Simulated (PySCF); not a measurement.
## Frontier levels across methods

Maleimide, C4H3NO2.
Cartesian coordinates in Å at the PBE0-D3(BJ)/def2-SVP level; atoms count from 1:
```xyz
10
C4H3NO2 angstrom
O      2.3352    0.5143    0.0532
C      1.1597    0.2645    0.0400
C      0.0036    1.2208    0.0742
C     -1.1350    0.5210    0.0432
C     -0.8029   -0.9412   -0.0129
O     -1.5575   -1.8759   -0.0516
N      0.5850   -0.9991   -0.0111
H      0.1507    2.2993    0.1170
H     -2.1651    0.8756    0.0543
H      1.1158   -1.8607   -0.0432
```

Basis pcSseg-2 throughout (PySCF), one geometry. Geometry: PBE0-D3(BJ)/def2-SVP; no solvent, vibrations or thermal averaging.

Problem. How do the orbital energies, the gap and the dipole change with the method?

Solution. 
```tsv
method	kind	HOMO (eV)	LUMO (eV)	gap (eV)	μ (D)	SCF cycles
OPBE	GGA	-6.43	-3.70	2.73	1.39	16
PBE	GGA	-6.49	-3.79	2.70	1.45	16
BP86	GGA	-6.60	-3.87	2.73	1.47	17
KT3	GGA	-6.67	-3.73	2.94	1.50	18
LDA	LDA	-6.69	-4.06	2.63	1.50	16
B3LYP	global hybrid	-7.90	-3.10	4.80	1.65	13
CAM-B3LYP	range-separated hybrid	-9.63	-1.78	7.85	1.74	13
wB97X-D	range-separated hybrid	-10.03	-1.11	8.92	1.68	14
```

The HOMO spans 3.60 eV, from OPBE down to wB97X-D, and the gap runs from 2.63 eV (LDA) to 8.92 eV (wB97X-D). The dipole ranges from 1.39 D (OPBE) to 1.74 D (CAM-B3LYP). This basis has no diffuse functions.

The vertical ΔSCF ionisation energy at B3LYP/def2-SVPD is 10.31 eV; −ε(HOMO) comes closest to it with wB97X-D (10.03 eV).

Run times: 9 timed runs behind this (inputs of 10 atoms) took 42 s to 1.8 min of wall time each (median 53 s), on one thread (processor not recorded). Among them: B3LYP/pcSseg-2 NMR shielding, 42 s; wB97X-D/pcSseg-2 NMR shielding, 52 s; PBE/pcSseg-2 NMR shielding, 52 s; CAM-B3LYP/pcSseg-2 NMR shielding, 55 s; KT3/pcSseg-2 NMR shielding, 55 s; TDDFT B3LYP/def2-SVPD, 1.8 min. Each time covers all that its run computed.
